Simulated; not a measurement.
in.yaml

```yaml
crystal:
  periodic: [false, false, false]
  atoms:
    - {symbol: P, position_ang: [0.000000, -0.114190, -0.054982]}
    - {symbol: H, position_ang: [0.000000, 0.881205, -1.080538]}
    - {symbol: H, position_ang: [0.000000, 2.627831, 2.770135]}
basis:
  gaussian: {orbitals: cc-pVDZ, point_charges: [{charge: 0.50, position_ang: [3.837, -0.728, 0.822]}]}
total_charge: 1
magnetization: {spin_polarized: false}
correlation: {method: mp2, electrons: all}
scf: {lower_state_search: off}
```

```sh
$ dft run in.yaml --threads 1 --pin off --events-out ev --progress --plain --max-ram 2393MiB
```

The program prints:

```
these checks for a lower state are left out or cut short: stability, starts, cluster_reference, orbital_swaps, neighbouring_geometries, increment
281 factors; integrals over basis functions are off by at most 5.5e-4 eV
mean field evaluation 1: about -9283.0094 eV, gradient 1.1e1 eV
mean field evaluation 2: about -9283.0105 eV, gradient 1.1e1 eV
mean field evaluation 4: about -9283.3968 eV, gradient 4.8e0 eV
mean field evaluation 8: about -9283.3969 eV, gradient 4.8e0 eV
mean field evaluation 16: about -9285.3093 eV, gradient 3.6e-4 eV
mean field -9285.30925356 eV, -341.2288212598 hartree, gradient 1.8e-6 eV, S^2 0.000000; 0 other end points of the search recorded, 0 dependent functions left out
reference -9285.30925356 eV, -341.2288212598 hartree; 8, 8 occupied and 20, 20 virtual orbitals, 281 factors
second order -4.41985803 eV of doubles, -0.00000000 eV of singles
Total energy: -9289.72911160 eV, -341.3912480467 hartree
Checks for a lower state left out: stability, starts, cluster_reference, orbital_swaps, neighbouring_geometries, increment
```

Ran on 1 thread of Arm Neoverse V2, shared host: 0.09 s wall, 0.14 GiB peak host memory.
